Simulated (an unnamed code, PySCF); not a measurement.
Wanted: the gas-phase enthalpy of formation of C[Si](C)(C)CO at 298 K. Reaction (SMILES): C[Si](C)(C)CO + C (CH4) + 3 [SiH4] (SiH4) → CO (CH4O) [methanol] + 4 C[SiH3] [methylsilane]; bond separation energy.

Geometries: B3LYP-D3(BJ)/def2-TZVP minima from the unnamed code, one conformer each, not searched for the lowest. Valence correlation only, unless marked. Open shells are spin-unrestricted. No spin-orbit coupling. Non-relativistic. CBS(X,Y): correlation extrapolated as X^-3; Hartree-Fock from the larger set. The bracket is a focal-point correction in the basis named. Thermal terms are rigid-rotor harmonic-oscillator values from B3LYP-D3(BJ) frequencies (PySCF) at 298.15 K and 1 atm. 1 Eh = 627.5095 kcal/mol. PBE is always shown; the other two functionals were drawn at random. The atomisation route leaves out scalar relativity and anharmonic zero-point terms, the atoms' spin-orbit terms, and in the frozen-core level the core correlation. Atomic data: G2/97 table in ASE, which holds older values for B and Si.

Tabulated enthalpies of formation of the partners: C (CH4) -17.8 kcal/mol, ATcT 1.112; CO (CH4O) -48.0 kcal/mol, ATcT 1.112; C[SiH3] -7.0 kcal/mol, G2/97 table; [SiH4] (SiH4) 8.2 kcal/mol, G2/97 table. G2/97 and CRC values are older and not checked against later work.

| level | computed ΔH of the reaction (kcal/mol) | ΔHf by atomisation and measured atoms (kcal/mol) |
|---|---|---|
| PBE/def2-TZVPD (unnamed code) | -0.4 | -90.5 |
| r2SCAN-D4/def2-TZVPD (unnamed code + dftd4) | 1.7 | -81.0 |
| wB97X-V/def2-TZVPD (unnamed code) | 1.7 | -81.8 |
| RI-MP2/CBS(cc-pV(T+d)Z,cc-pV(Q+d)Z)+[CCSD(T)-MP2]/cc-pV(T+d)Z (unnamed code) | 2.1 | -82.5 |

Task: Derive ΔHf from the reaction at each level, and compare how far the levels part by the two routes.

Result: 
The partners sum to -82.8 kcal/mol (products minus other reactants), so ΔHf = (-82.8 - ΔH):
- PBE/def2-TZVPD: -82.4
- r2SCAN-D4/def2-TZVPD: -84.5
- wB97X-V/def2-TZVPD: -84.5
- RI-MP2/CBS(cc-pV(T+d)Z,cc-pV(Q+d)Z)+[CCSD(T)-MP2]/cc-pV(T+d)Z: -84.9
All levels span 2.5 kcal/mol by the reaction and 9.5 by atomisation; without PBE they span 0.4 and 1.5. The target has no sound value in the tables used.
